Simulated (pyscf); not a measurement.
Structures and frequencies: ωB97X-D3(BJ)/def2-SVP in PySCF. MP2 and CC: frozen core, UHF for open shells. ΔMP2 is the change of the MP2 total energy from the triple- to the quadruple-zeta basis.

Estimate by transition-state theory (the high-pressure limit) the rate constant of H₂C=C=CH₂ (SMILES C=C=C) + HCl (SMILES Cl) -> H₂C=C(CH₃)–Cl (SMILES C=C(C)Cl) (singlet surface; Cl–H broken, C–H, C–Cl formed) at 900 K, with CCSD(T)/def2-TZVPP + ΔMP2(QZVPP) energies (ideal gas, 1 atm, RRHO with modes under 100 cm⁻¹ raised to 100, one conformer, R ln 2 for rigid chiral ones; no tunnelling).

The electronic barrier is 40.7 kcal/mol and the thermal terms add +25.7, so ΔG‡ = 66.4 kcal/mol. With k_BT/h = 1.88e+13 s⁻¹ and RT = 1.788 kcal/mol, and a volume of 1.23e-19 cm³ per molecule at 1 atm, k = 1.8e-22 cm³ molecule⁻¹ s⁻¹. The product is born with the 72 kcal/mol of the reverse barrier and needs collisions to keep. Wigner's tunnelling factor for 1591i cm⁻¹ would be 1.27. A shift of 1 kcal/mol in the barrier changes k by a factor 1.7. On the product side the descent ends with the methyl group near the top of its rotation barrier (not a second stable conformer), 2.5 kcal/mol over the minimum and 70.3 kcal/mol under the saddle at ωB97X-D3(BJ). At ωB97X-D3(BJ) the barrier from the zero used here is 37.3 kcal/mol. This is the saddle that the search found; another between the same sides may lie lower. The CCSD(T) − MP2 part came from the unnamed code, without density fitting, on the same reference.
